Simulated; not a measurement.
in.yaml

```yaml
crystal:
  periodic: [false, false, false]
  atoms:
    - {symbol: Si, position_ang: [0.000007, 0.004028, 0.499398]}
    - {symbol: C, position_ang: [0.025607, -0.012117, -1.401224]}
    - {symbol: H, position_ang: [0.680309, -1.169191, 1.022746]}
    - {symbol: H, position_ang: [0.577727, 1.200665, 1.052549]}
    - {symbol: H, position_ang: [-1.563359, 0.000678, 0.706452]}
basis:
  gaussian: {orbitals: cc-pVDZ, point_charges: [{charge: 1.00, position_ang: [4.419, 0.032, 0.847]}]}
magnetization: {spin_polarized: false, initial_magnetization: 1}
hamiltonian: {pseudopotentials: {relativity: none}}
correlation: {method: fic_mrcisd_q, electrons: valence}
output: {forces: true}
```

```sh
$ dft run in.yaml --threads 1 --pin off --events-out ev --progress --plain --max-ram 2393MiB
```

(1) One thing in this input was set wrong on purpose, beside settings that are merely unusual. What is the gravest fault, and what does the program do?

## Answers

(1) Method needs an active space. How the run ends: refused.
```
Error: this correlation method needs an active space: name one as the reference
```

Timing: the CCSD(T)/cc-pVDZ run behind this (5 atoms in its input) lasted 0.03 s of wall time on one thread of Arm Neoverse V1. The host was shared with other jobs. The program was a development build.
